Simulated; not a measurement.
Reaction (formal hydrolysis of a C–C bond): `CCCCSC` + H₂O → `CCCO` + `CSC`

Computed with an electronic-structure code on PBE0-D4/def2-TZVP structures; ΔE is electronic, products minus reactants. CCSD(T)/CBS is the MP2 limit (def2-TZVPP, def2-QZVPP) plus CCSD(T) − MP2 in def2-TZVPP, frozen cores. This one scheme is used for every species. Functionals use def2-TZVPP. B3LYP here is the variant with VWN-RPA as its local correlation; programs differ in this. Each species was taken in one conformer, which may not be the lowest.

CCSD(T)/CBS gives +53.0 kJ/mol.

(1) Another level gave +38.6 kJ/mol. Which?
A. BLYP/def2-TZVPP
B. B3LYP/def2-TZVPP
C. LDA (SPW92)/def2-TZVPP
D. PBE0/def2-TZVPP

Largest T1 diagnostic among the species: 0.009.

Answers

(1) D. PBE0 38.6, BLYP 25.3, LDA (SPW92) 46.7, B3LYP 29.3 kJ/mol.

At CCSD(T), def2-SVP lies −10.3 kJ/mol from the extrapolated value and def2-TZVPP −4.0 kJ/mol. In def2-TZVPP, CCSD(T) changes the Hartree–Fock value by +24.5 kJ/mol (the triples alone add +3.0 kJ/mol) and MP2 changes it by +32.8 kJ/mol. Leaving LDA and LC-ωPBE aside and taking each functional with its dispersion term where it has one, the values, not all of them listed here, spread over 8.9 kJ/mol, from B2PLYP to revPBE-D4. LDA lies +10.8 kJ/mol from PBE without D4.

CCSD(T)/CBS has its own doubt, a few kJ/mol and more with outer-core shells, so smaller differences from it don't rank the levels.

Wall-clock times of runs on species here (3 to 12 atoms): CCSD(T)/def2-QZVPP single point, 1.4 s; PBE0-D4/def2-TZVP vibrational analysis (3 runs), 0.8 s to 2.4 min each. They ran on 2 threads (processor not recorded). The program was a development build.
